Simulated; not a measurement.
System: hematite (α-Fe2O3). Method: LDA (plane waves, PAW).

Run with plane-wave cutoff 520 eV, 8×8×8 k mesh, Fermi–Dirac smearing 0.01 eV, spin-polarised with opposed moments that ended low-spin (about 1.1 μB per Fe, whereas real hematite is high-spin), scalar-relativistic PAW data made under PBE.

Energies at three volumes about the minimum:

```json
[
 {"V (Å³/atom)": "8.034", "E − E_lowest (meV/atom)": "2.99"},
 {"V (Å³/atom)": "8.198", "E − E_lowest (meV/atom)": "0.00"},
 {"V (Å³/atom)": "8.362", "E − E_lowest (meV/atom)": "2.73"}
]
```

### Question
Fit a parabola by hand: where is the minimum, and what is the bulk modulus?

### Answer
Slopes: (0.00 − 2.99)/(8.198 − 8.034) = -18.232 and (2.73 − 0.00)/(8.362 − 8.198) = 16.646 meV/Å³. Curvature E″ = 2 × (16.646 − (-18.232))/(8.362 − 8.034) = 212.671 meV/Å⁶. From the middle of the first interval, the slope vanishes at V0 = 8.1160 − (-18.232)/212.671 = 8.202 Å³/atom. B = V0 E″ = 8.202 × 212.671 meV/Å³ × 0.1602 GPa per meV/Å³ = 279 GPa. The full Birch–Murnaghan fit to all volumes gives V0 = 8.198 Å³/atom and B0 = 279 GPa.

Shape and atoms are relaxed at each volume.

Measured, for comparison: bulk modulus 204 GPa (300 K, copied from a table, unchecked, no zero-point or thermal correction, our sources range from 204 to 231; as tabulated in BurnMan's mineral tables). Computed (rounded) less measured: bulk modulus not scored (sources differ).

Note: the gap of the solid is closed in this run; the low-spin state reached here has no gap, although one is measured for high-spin hematite, and the volume and bulk modulus also belong to this low-spin state; the bulk modulus comes from volumes at which shape and atoms were relaxed.

The program is an electronic-structure code.
